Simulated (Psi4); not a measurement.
**MP2/def2-TZVPD (density fitting for correlation, ints tolerance 1e-06, sweep point 3) run of CH6Al− ([AlMeH3]-)**

What is the vertical electron affinity of CH6Al− ([AlMeH3]-) at MP2/def2-TZVPD (density fitting for correlation, ints tolerance 1e-06, sweep point 3)? 

The results are computed with Psi4 1.11.

4 further runs of the same task are left out: 4 set aside as unsound or not needed.

**1. Starting point**

CH6Al− has 8 atoms, charge -1, and is taken as a singlet. SMILES: `[H][Al-]([H])([H])[CH3]`. The shape comes from GFN2-xTB, which is rough for such elements, and wasn't checked as a minimum.

Bond lengths: Al1–C2 2.049 Å, C2–H3 1.100 Å, C2–H4 1.101 Å, C2–H5 1.101 Å, Al1–H6 1.625 Å, Al1–H7 1.624 Å, Al1–H8 1.626 Å. Some angles: Al1–C2–H3 113.7°, Al1–C2–H4 113.4°, Al1–C2–H5 113.6°, C2–Al1–H6 109.4°, C2–Al1–H7 109.4°, C2–Al1–H8 109.5°, H3–C2–H4 105.1°, H3–C2–H5 105.1°, H4–C2–H5 105.0°, H6–Al1–H7 109.5°.

**2. A single-point energy at MP2/def2-TZVPD (density fitting for correlation, ints tolerance 1e-06, sweep point 3)**

Input file ch6al.in:

```
memory 1600 mb

molecule {
  -1 1
  Al    -0.00553690     0.00610382    -1.86440379
  C      0.00238105    -0.00784236     2.00807967
  H     -1.89503626     0.11389379     2.84870544
  H      1.06521972     1.57597490     2.83800959
  H      0.85054683    -1.71817679     2.83298292
  H      2.88912668    -0.02825141    -2.89145105
  H     -1.41814497     2.53599356    -2.87393328
  H     -1.48853727    -2.47769551    -2.89798950
  units bohr
  symmetry c1
}

set globals {
  puream true
  scf_type direct
  num_frozen_docc 6
  ints_tolerance 1e-06
  maxiter 60
}

energy("mp2/def2-TZVPD")
print_variables()
```

Launch:

```
psi4 -n 1 ch6al.in ch6al.out
```

ch6al.out:

```text
[...]
  Running in c1 symmetry.
[...]
  Nuclear repulsion =   55.212214564864695
[...]
  Multiplicity = 1
[...]
  Nalpha       = 13
  Nbeta        = 13
[...]
    Number of basis functions: 134
[...]
   @DF-RHF iter   1:  -283.17796930295026   -8.24855e-01   3.36712e-03 ADIIS/DIIS
[...]
   @RHF iter  15:  -283.30193894680440   -5.11591e-12   4.00827e-09 DIIS
[...]
    Orbital Energies [Eh]
    ---------------------
    Doubly Occupied:
       1A    -58.211541     2A    -11.004754     3A     -4.627605
       4A     -2.942722     5A     -2.942714     6A     -2.942247
       7A     -0.725001     8A     -0.351938     9A     -0.347082
      10A     -0.346873    11A     -0.197381    12A     -0.197238
      13A     -0.196761
[...]
  @RHF Final Energy:  -283.30193894680440
   => Energetics <=
    Nuclear Repulsion Energy =             55.2122145648646949
    One-Electron Energy =                -506.9605920022520422
    Two-Electron Energy =                 168.4464384905829775
    Total Energy =                       -283.3019389468043983
[...]
 Multipole Moments:
 ------------------------------------------------------------------------------------
     Multipole            Electronic (a.u.)      Nuclear  (a.u.)        Total (a.u.)
 ------------------------------------------------------------------------------------
 L = 1.  Multiply by 2.5417464519 to convert [e a0] to [Debye]
 Dipole X            :         -0.0105465            0.0107855            0.0002390
 Dipole Y            :          0.0030459           -0.0061262           -0.0030804
 Dipole Z            :         -1.1512282            2.2984718            1.1472436
 Magnitude           :                                                    1.1472478
[...]
```

It took 6.9 s on 1 thread of Intel Xeon 6975P-C (Granite Rapids), shared host; peak memory 0.25 GiB.

**3. Doublet [CH6Al]2− at the same level**

Input file ch6al.inp:

```
memory 1600 mb

molecule system {
  -2 2
  Al    -0.00553690     0.00610382    -1.86440379
  C      0.00238105    -0.00784236     2.00807967
  H     -1.89503626     0.11389379     2.84870544
  H      1.06521972     1.57597490     2.83800959
  H      0.85054683    -1.71817679     2.83298292
  H      2.88912668    -0.02825141    -2.89145105
  H     -1.41814497     2.53599356    -2.87393328
  H     -1.48853727    -2.47769551    -2.89798950
  units au
  symmetry c1
}

set {
  reference       uhf
  puream          true
  scf_type        direct
  num_frozen_docc 6
  ints_tolerance  1e-06
  maxiter         100
}

energy('mp2/def2-TZVPD')
print_variables()
```

Launch:

```
psi4 ch6al.inp ch6al.out -n 1
```

ch6al.out:

```text
[...]
  Running in c1 symmetry.
[...]
  Nuclear repulsion =   55.212214564864695
[...]
  Multiplicity = 2
[...]
  Nalpha       = 14
  Nbeta        = 13
[...]
    Number of basis functions: 134
[...]
   @DF-UHF iter   1:  -282.83676447516808   -4.83650e-01   4.14691e-03 DIIS/ADIIS
[...]
   @UHF iter  28:  -283.12094328285662   -3.09683e-10   9.34879e-09 DIIS
[...]
   @S^2 Observed:                7.502470376E-01
[...]
    Orbital Energies [Eh]
    ---------------------
    Alpha Occupied:
       1A    -58.085820     2A    -10.893754     3A     -4.502358
       4A     -2.817051     5A     -2.817044     6A     -2.816917
       7A     -0.615180     8A     -0.236803     9A     -0.236588
      10A     -0.230143    11A     -0.082141    12A     -0.071390
      13A     -0.071261    14A      0.180198
    Alpha Virtual:
      15A      0.293006    16A      0.346306    17A      0.346332
      18A      0.357701    19A      0.357758    20A      0.363814
      21A      0.391802    22A      0.391860    23A      0.440814
      24A      0.440922    25A      0.448436    26A      0.493442
[...]
  @UHF Final Energy:  -283.12094328285662
   => Energetics <=
    Nuclear Repulsion Energy =             55.2122145648646949
    One-Electron Energy =                -509.9032035607619378
    Two-Electron Energy =                 171.5700457130405709
    Total Energy =                       -283.1209432828566150
  UHF NO Occupations:
  HONO-2 :   12  A 1.9999673
  HONO-1 :   13  A 1.9999585
[...]
 Multipole Moments:
 ------------------------------------------------------------------------------------
     Multipole            Electronic (a.u.)      Nuclear  (a.u.)        Total (a.u.)
 ------------------------------------------------------------------------------------
 L = 1.  Multiply by 2.5417464519 to convert [e a0] to [Debye]
 Dipole X            :         -0.0007780            0.0107855            0.0100075
 Dipole Y            :         -0.0094027           -0.0061262           -0.0155290
 Dipole Z            :          2.0915370            2.2984718            4.3900089
 Magnitude           :                                                    4.3900478
[...]
```

Run time: 13 s. Hardware: 1 thread of Intel Xeon 6975P-C (Granite Rapids), shared host; peak memory 0.25 GiB.

**4. Outcome**

Level: MP2/def2-TZVPD (density fitting for correlation, ints tolerance 1e-06, sweep point 3), 6 core orbitals frozen.

| quantity | value |
| --- | --- |
| singlet CH6Al−: total energy | -283.59339 Eh |
| singlet CH6Al−: HOMO energy (Hartree–Fock orbitals) | -5.35 eV |
| singlet CH6Al−: LUMO energy (Hartree–Fock orbitals) | 4.94 eV |
| singlet CH6Al−: HOMO–LUMO gap (to an unbound level, set by the basis) | 10.30 eV |
| singlet CH6Al−: correlation energy (6 core orbitals frozen) | -291.4 mEh |
| doublet [CH6Al]2−: total energy | -283.41818 Eh |
| doublet [CH6Al]2−: HOMO energy (Hartree–Fock orbitals) (highest over α and β) | 4.90 eV |
| doublet [CH6Al]2−: LUMO energy (Hartree–Fock orbitals) (lowest over α and β) | 7.97 eV |
| doublet [CH6Al]2−: correlation energy (6 core orbitals frozen) | -297.2 mEh |
| doublet [CH6Al]2−: ⟨S²⟩ of the reference determinant | 0.750 |
| vertical electron affinity (to the doublet dianion) | -4.768 eV |

What this shows: The dianion lies 4.77 eV (460 kJ/mol) above the anion: the electron isn't bound at this level, and such a value depends on the basis. The HOMO (doublet [CH6Al]2−) lies at positive energy, 4.90 eV: the electron is unbound at this level or held by a compact basis; values depend on the basis.
